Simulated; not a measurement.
A run for the program: U-B3LYP/def2-TZVPP on C4H4S (SMILES c1ccsc1), 2S+1 = 3, a spin state set in the input, which need not be the lowest, at the other state's geometry.

Input:
```yaml
crystal:
  periodic: [false, false, false]
  atoms:
    - {symbol: C, position_ang: [0.46400788, -1.20661980, 0.66225816]}
    - {symbol: C, position_ang: [-0.93310442, -0.99280528, 0.50346236]}
    - {symbol: C, position_ang: [-1.21409401, 0.18055045, -0.13517346]}
    - {symbol: S, position_ang: [0.22017446, 1.03231894, -0.54714088]}
    - {symbol: C, position_ang: [1.21192332, -0.19072803, 0.14056770]}
    - {symbol: H, position_ang: [0.89205887, -2.07488850, 1.14177859]}
    - {symbol: H, position_ang: [-1.69275910, -1.67930713, 0.84798815]}
    - {symbol: H, position_ang: [-2.17930164, 0.58894909, -0.38479630]}
    - {symbol: H, position_ang: [2.28481378, -0.09424057, 0.12259511]}
basis:
  gaussian:
    orbitals: def2-TZVPP
hamiltonian:
  xc: {name: B3LYP}
magnetization: {spin_polarized: true, initial_magnetization: 2}
```

The head of its log:

```
WARN dft: RAYON_NUM_THREADS=6 ignored (pool sized by the plan → 6); use --threads N
Functional definition: B3LYP
integrals: 0.14 GiB planned
1252 factors; their error is unknown
mean field: 1.75 GiB planned
mean field evaluation 1: about -15031.8798 eV, gradient 5.4e1 eV
mean field evaluation 2: about -14993.1480 eV, gradient 9.9e1 eV
```

**Question.** What total energy does the run end on?

**Answer.** -552.9578 hartree.
